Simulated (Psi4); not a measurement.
# H2CO (formaldehyde): MN15/cc-pVDZ (sweep point 3)

What is the vertical electron affinity of H2CO (formaldehyde) at MN15/cc-pVDZ (sweep point 3)? 

The calculation is run with Psi4 1.11.

4 further runs of the same task are left out: 4 set aside as unsound or not needed.

**1. The system as given**

H2CO has 4 atoms, charge 0, and is taken as a singlet. As SMILES, `C=O`. The coordinates come from a PBE0-D4/def2-TZVP relaxation.

Bond lengths: C1–O2 1.195 Å, C1–H3 1.109 Å, C1–H4 1.109 Å. Angles: O2–C1–H3 122.0°, O2–C1–H4 122.0°, H3–C1–H4 116.0°.

**2. A single-point energy at MN15/cc-pVDZ (sweep point 3)**

Input file input.dat:

```
memory 1.6 GB

molecule m {
  0 1
  C     -0.00529123    -0.00415740    -0.00623610
  O      1.30769048     1.02876690     1.51423754
  H     -1.02952279     1.05767971    -1.49382850
  H     -0.27268748    -2.08228922    -0.01417295
  units au
  symmetry c1
}

set {
  puream true
  scf_type pk
  dft_radial_points 99
  dft_spherical_points 590
  d_convergence 0.0001
  e_convergence 0.0001
}

energy("mn15/cc-pVDZ")
```

Run with:

```console
$ psi4 -n 1 input.dat output.dat
```

output.dat:

```text
[...]
  Running in c1 symmetry.
[...]
  Nuclear repulsion =   31.458073210444926
[...]
  Multiplicity = 1
[...]
  Nalpha       = 8
  Nbeta        = 8
[...]
    Number of basis functions: 38
[...]
   @RKS iter   1:  -114.28865069631864   -3.86802e-01   1.21690e-02 DIIS/ADIIS
[...]
   @RKS iter   6:  -114.37802377892962   -5.05552e-06   1.74892e-05 DIIS
[...]
    Orbital Energies [Eh]
    ---------------------
    Doubly Occupied:
       1A    -18.843411     2A    -10.150520     3A     -1.100760
       4A     -0.670817     5A     -0.538144     6A     -0.491786
       7A     -0.442757     8A     -0.306885
[...]
  @RKS Final Energy:  -114.37802377892962
   => Energetics <=
    Nuclear Repulsion Energy =             31.4580732104449261
    One-Electron Energy =                -217.8541478524253137
    Two-Electron Energy =                  80.4154075347050821
    DFT Exchange-Correlation Energy =      -8.3973566716543058
    Empirical Dispersion Energy =           0.0000000000000000
    VV10 Nonlocal Energy =                  0.0000000000000000
    Total Energy =                       -114.3780237789296166
[...]
 Multipole Moments:
 ------------------------------------------------------------------------------------
     Multipole            Electronic (a.u.)      Nuclear  (a.u.)        Total (a.u.)
 ------------------------------------------------------------------------------------
 L = 1.  Multiply by 2.5417464519 to convert [e a0] to [Debye]
 Dipole X            :          0.8093841           -1.2903665           -0.4809824
 Dipole Y            :          0.6368778           -1.0152113           -0.3783336
 Dipole Z            :          0.9371951           -1.4941846           -0.5569896
 Magnitude           :                                                    0.8274767
[...]
```

Run time: 5.1 s. Hardware: 1 thread of Intel Xeon 6975P-C (Granite Rapids), shared host; peak memory 0.84 GiB.

**3. The doublet anion**

Input file ch2o.inp:

```
memory 1.6 GB

molecule m {
  -1 2
  C     -0.00529123    -0.00415740    -0.00623610
  O      1.30769048     1.02876690     1.51423754
  H     -1.02952279     1.05767971    -1.49382850
  H     -0.27268748    -2.08228922    -0.01417295
  units bohr
  symmetry c1
}

set basis cc-pVDZ
set reference uks
set puream true
set scf_type pk
set dft_radial_points 99
set dft_spherical_points 590
set d_convergence 0.0001
set e_convergence 0.0001
set maxiter 150

e, wfn = energy('mn15', return_wfn=True)
print_variables()
```

Run with:

```console
$ psi4 -n 1 ch2o.inp ch2o.out
```

ch2o.out:

```text
[...]
  Running in c1 symmetry.
[...]
  Nuclear repulsion =   31.458073210444926
[...]
  Multiplicity = 2
[...]
  Nalpha       = 9
  Nbeta        = 8
[...]
    Number of basis functions: 38
[...]
   @UKS iter   1:  -114.04607958995142   -1.44231e-01   1.88029e-02 DIIS/ADIIS
[...]
   @UKS iter   6:  -114.29636670715239   -2.41733e-05   4.72502e-05 DIIS
[...]
   @S^2 Observed:                7.533064190E-01
[...]
    Orbital Energies [Eh]
    ---------------------
    Alpha Occupied:
       1A    -18.466909     2A     -9.778943     3A     -0.750955
       4A     -0.349178     5A     -0.212047     6A     -0.159400
       7A     -0.129526     8A      0.019321     9A      0.163180
    Alpha Virtual:
      10A      0.353347    11A      0.421072    12A      0.532095
      13A      0.760716    14A      0.789259    15A      0.867708
      16A      0.928696    17A      1.011353    18A      1.092241
      19A      1.201118    20A      1.267093    21A      1.310965
      22A      1.388498    23A      1.505079    24A      1.730307
      25A      1.759374    26A      1.892277    27A      1.993193
[...]
  @UKS Final Energy:  -114.29636670715239
   => Energetics <=
    Nuclear Repulsion Energy =             31.4580732104449261
    One-Electron Energy =                -223.2866532781746116
    Two-Electron Energy =                  86.1272653910882298
    DFT Exchange-Correlation Energy =      -8.5950520305109315
    Empirical Dispersion Energy =           0.0000000000000000
    VV10 Nonlocal Energy =                  0.0000000000000000
    Total Energy =                       -114.2963667071523872
[...]
 Multipole Moments:
 ------------------------------------------------------------------------------------
     Multipole            Electronic (a.u.)      Nuclear  (a.u.)        Total (a.u.)
 ------------------------------------------------------------------------------------
 L = 1.  Multiply by 2.5417464519 to convert [e a0] to [Debye]
 Dipole X            :          1.3659133           -1.2903665            0.0755468
 Dipole Y            :          1.0747827           -1.0152113            0.0595713
 Dipole Z            :          1.5816552           -1.4941846            0.0874706
 Magnitude           :                                                    0.1300276
[...]
```

Run time: 6.6 s. Hardware: 1 thread of Intel Xeon 6975P-C (Granite Rapids), shared host; peak memory 0.86 GiB.

**4. Results**

At MN15/cc-pVDZ (sweep point 3):

| quantity | value |
| --- | --- |
| singlet H2CO: total energy | -114.37802 Eh |
| singlet H2CO: dipole moment | 2.10 D |
| singlet H2CO: HOMO energy | -8.35 eV |
| singlet H2CO: LUMO energy | 0.01 eV |
| singlet H2CO: HOMO–LUMO gap | 8.36 eV |
| doublet anion: total energy | -114.29637 Eh |
| doublet anion: HOMO energy (highest over α and β) | 4.44 eV |
| doublet anion: LUMO energy (lowest over α and β) | 9.62 eV |
| doublet anion: ⟨S²⟩ | 0.753 |
| vertical electron affinity (to the doublet anion) | -2.222 eV |

The anion lies 2.22 eV (51 kcal/mol) above the neutral: the electron isn't bound at this level, and such a value depends on the basis. Without diffuse functions anions come out too high. The HOMO (doublet anion) lies at positive energy, 4.44 eV; only total energies tell whether the electron is bound.
